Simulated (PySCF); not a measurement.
Several orderings of computed values.

Each SMILES stands for a single optimised conformer of the isolated species, non-relativistic unless stated. Electronic properties by PySCF.

Dipoles, sizes and rotational constants follow the conformer. The torsions of the flexible species, by atom-mapped SMILES:
- `[F:1][CH2:2][c:3]1[cH:4][cH:5][cH:6][cH:7][cH:8]1`: F1–C2–C3–C4 180°
- `[CH3:1][C:2]1=[C:3]([O:4][CH:5]=[O:6])[SiH2:7][Si@@H:8]1[F:9]`: C2–C3–O4–C5 180°, C3–O4–C5–O6 0°
- `[CH:1]#[C:2][CH2:3]/[C:4]([SiH3:5])=[CH:6]/[CH2:7][CH2:8][CH3:9]`: C2–C3–C4–Si5 -64°, C4–C6–C7–C8 -105°, C6–C7–C8–C9 179°
- `[CH2:1]=[CH:2][C@@H:3]([CH2:4][CH3:5])[C:6]1=[CH:7][SiH2:8][CH2:9]1`: C1–C2–C3–C4 121°, C2–C3–C4–C5 -176°, C2–C3–C6–C7 113°
- `[H]/[N:5]=[C:4](\[C:2]([CH3:1])=[O:3])[CH2:6][C:7]#[C:8][SiH3:9]`: C1–C2–C4–N5 -171°, C2–C4–C6–C7 65°
- `[CH3:1][C:2]#[C:3]/[CH:4]=[C:5](\[SiH3:6])[CH:7]([CH3:8])[CH3:9]`: C4–C5–C7–C8 -42°
- `[CH3:1][SiH2:2][P-:3][C:4]([CH3:5])([CH3:6])[CH3:7]`: C1–Si2–P3–C4 180°, Si2–P3–C4–C5 180°

The conformers of `F[SiH2][C@@H]1CCCO[C@@H](F)C1` aren't listed.

Question: Rank by dipole moment, highest first (PBE0/pcSseg-1 at GFN2-xTB geometries).
A. `CC#C[C@@]1(F)C=CC1`
B. `C([SiH3])#CC/C(=N/[H])C(C)=O`
C. `C=C[C@@H](CC)C1=C[SiH2]C1`
D. `CC1=C(OC=O)[SiH2][Si@@H]1F`
E. `FCc1ccccc1`
F. `C#CC/C([SiH3])=C/CCC`

Answer: B (2.83 D), D (2.52 D), A (2.32 D), E (1.61 D), F (1.21 D), C (0.55 D).

Question: Give the two extremes of that set in atomic units.

Answer: `C=C[C@@H](CC)C1=C[SiH2]C1`: 0.22 au; `[H]/N=C(/CC#C[SiH3])C(C)=O`: 1.11 au.

Question: Rank by HOMO–LUMO gap, highest first (PBE0/pcSseg-1 at GFN2-xTB geometries).
A. `CC1=C(OC=O)[SiH2][Si@@H]1F`
B. `[H]/N=C(/CC#C[SiH3])C(C)=O`
C. `C(C)(/C(=C/C#CC)[SiH3])C`
D. `C=C[C@@H](CC)C1=C[SiH2]C1`
E. `F[SiH2][C@@H]1CCCO[C@@H](F)C1`
F. `C1SCSCS1`

Answer: E (8.34 eV), D (7.02 eV), F (6.79 eV), A (6.43 eV), C (5.68 eV), B (5.42 eV).

Question: By how much do the two ends of that ranking differ?

Answer: By 2.92 eV, between `F[SiH2][C@@H]1CCCO[C@@H](F)C1` and `[H]/N=C(/CC#C[SiH3])C(C)=O`.

Question: Rank by smallest rotational constant, highest first (GFN2-xTB).
A. `C=C[C@@H](CC)C1=C[SiH2]C1`
B. `CC1=C(OC=O)[SiH2][Si@@H]1F`
C. `C[SiH2][P-]C(C)(C)C`
D. `CC#C[C@@]1(F)C=CC1`
E. `C#CC/C([SiH3])=C/CCC`

Answer: D (1.100 GHz), C (0.906 GHz), A (0.721 GHz), B (0.640 GHz), E (0.537 GHz).

Question: Rank by HOMO energy, highest first (PBE0/pcSseg-1 at GFN2-xTB geometries).
A. `C=C[C@@H](CC)C1=C[SiH2]C1`
B. `F[SiH2][C@@H]1CCCO[C@@H](F)C1`
C. `CC#C[C@@]1(F)C=CC1`
D. `[H]/N=C(/CC#C[SiH3])C(C)=O`
E. `C1SCSCS1`

Answer: E (-6.59 eV), A (-7.18 eV), C (-7.37 eV), D (-7.54 eV), B (-8.20 eV).

Time and hardware: 10 timed runs behind this (PBE0/pcSseg-1 NMR shielding; inputs of 12 to 23 atoms) needed 22 s to 3 min of wall time each (median 40 s), on one thread of various Arm Neoverse and Intel Xeon processors (where recorded). Some hosts were shared with other jobs, which can slow a run.
